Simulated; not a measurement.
System: rock-salt SrTe. Method: PBE0 (PAW).

Run with plane-wave cutoff 500 eV, 6×6×6 k mesh, gaussian smearing 0.02 eV, scalar-relativistic PAW data made under PBE.

The cell is the one relaxed with r²SCAN: a = b = c = 6.706 Å, α = β = γ = 90.00°.

**Question.** Give the computed band gap.

**Answer.** 
- band gap: 3.14 eV (on the SCF k mesh)

Spin–orbit coupling is not included; with these elements it can move the gap by several tenths of an eV or more.

The computed numbers hold no vibrational or temperature effects.

It cost roughly 2.8 core-minutes of CPU time.
